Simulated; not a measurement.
Consider the atomization: `CNC(F)(F)F` → 2 C• + 3 F• + 4 H• + N•.

Program: an electronic-structure code. Geometries: PBE0-D4/def2-TZVP. ΔE: electronic, gas phase. CBS: MP2 limit from def2 TZ/QZ plus the TZ coupled-cluster correction, frozen cores. This one scheme is used for every species, atoms too. Functionals use def2-TZVPP. HSE06 is defined as in plane-wave codes. Open shells (•) are unrestricted, without spin–orbit coupling. Spin–orbit coupling would lower the free atoms: a little for C, F.

CCSD(T)/CBS gives +924.1 kcal/mol.

Another level gave +928.9 kcal/mol. Which?
A. PBE0/def2-TZVPP
B. LC-ωPBE/def2-TZVPP
C. HSE06/def2-TZVPP
D. PBE/def2-TZVPP

C. HSE06 928.9, PBE 957.0, PBE0 927.7, LC-ωPBE 931.9 kcal/mol.

Largest T1 diagnostic among the species: 0.011.

At CCSD(T), def2-SVP lies −45.4 kcal/mol from the extrapolated value and def2-TZVPP −26.2 kcal/mol: correlation converges slowly with the basis, and small sets miss more of it in the bonded molecule than in its fragments. From r2SCAN to r2SCAN0 (25 % exact exchange), in def2-TZVPP and without D4, ΔE moves by −23.5 kcal/mol: exact exchange takes away binding that semilocal exchange gives to molecules.

For atomizations the MP2-based limit and the directly extrapolated one differ by several kJ/mol either way, and by 10 to 25 for some Ge, Se and Sn compounds, so smaller differences from it don't rank the levels.

Wall-clock times of runs on species here (10 atoms): LC-wPBE/def2-TZVPP single point, 3.2 s; PBE0-D4/def2-TZVPP single point, 4.1 s; CCSD(T)/def2-SVP single point, 8.5 s; PBE0-D4/def2-TZVP relaxation, 40 s; CCSD(T)/def2-TZVPP single point, 2.6 min; PBE0-D4/def2-TZVP vibrational analysis, 2.9 min. They ran on 4 threads of Intel Xeon Platinum 8259CL. The hosts were shared, so the times are rough. The program was a development build.
